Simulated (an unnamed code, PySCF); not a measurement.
A molecule has these computed properties:

* **atomisation energy (CCSD(T)/CBS(cc-pV(Q+d)Z,cc-pV(5+d)Z) + [CCSDT(Q) - CCSD(T)]/cc-pV(D+d)Z + core + X2C, the unnamed code; electronic, to ground-state atoms. No spin-orbit coupling)**: 312.5 kcal/mol
* **dipole moment (PBE/def2-TZVPD, PySCF; gas phase, geometry PBE0-D3(BJ)/def2-SVP)**: 0.00 D
* **mean static polarisability (PBE/def2-TZVPD, PySCF; gas phase, geometry PBE0-D3(BJ)/def2-SVP)**: 66.9 bohr³
* **highest occupied level (CAM-B3LYP/def2-TZVPD, PySCF; gas phase, geometry B3LYP-D3(BJ)/def2-SVP)**: -10.79 eV
* **highest occupied level (PBE/def2-TZVPD, PySCF; gas phase, geometry PBE0-D3(BJ)/def2-SVP)**: -8.02 eV
* **dipole moment (PBE/def2-TZVPD, PySCF; gas phase, geometry B3LYP-D3(BJ)/def2-SVP)**: 0.00 D
* **mean static polarisability (CAM-B3LYP/def2-TZVPD, PySCF; gas phase, geometry B3LYP-D3(BJ)/def2-SVP)**: 63.5 bohr³
* **orbital gap (CAM-B3LYP/def2-TZVPD, PySCF; gas phase, geometry B3LYP-D3(BJ)/def2-SVP)**: 10.02 eV
* **dipole moment (CAM-B3LYP/def2-TZVPD, PySCF; gas phase, geometry B3LYP-D3(BJ)/def2-SVP)**: 0.00 D

### Question
Identify it.
A. CH4Al+ (SMILES [CH3][AlH+])
B. AlCl3 (SMILES [Cl][Al]([Cl])[Cl])
C. BiCl3 (SMILES [Cl][Bi]([Cl])[Cl])
D. Cl3In (SMILES [Cl][In]([Cl])[Cl])

### Answer
B, AlCl3 (SMILES [Cl][Al]([Cl])[Cl]). The others differ: CH4Al+ (SMILES [CH3][AlH+]) has mean static polarisability 34.1 bohr³ (PBE/def2-TZVPD, PySCF; gas phase, geometry PBE0-D3(BJ)/def2-TZVP) and highest occupied level -13.70 eV (PBE/def2-TZVPD, PySCF; gas phase, geometry PBE0-D3(BJ)/def2-TZVP); Cl3In (SMILES [Cl][In]([Cl])[Cl]) has mean static polarisability 83.3 bohr³ (PBE/def2-TZVPD, PySCF) and mean static polarisability 78.5 bohr³ (CAM-B3LYP/def2-TZVPD, PySCF; gas phase, geometry PBE0-D3(BJ)/def2-SVP); BiCl3 (SMILES [Cl][Bi]([Cl])[Cl]) has dipole moment 4.03 D (CAM-B3LYP/def2-TZVPD, PySCF; gas phase, geometry PBE0-D3(BJ)/def2-SVP) and mean static polarisability 95.0 bohr³ (PBE/def2-TZVPD, PySCF; gas phase, geometry B3LYP-D3(BJ)/def2-SVP).
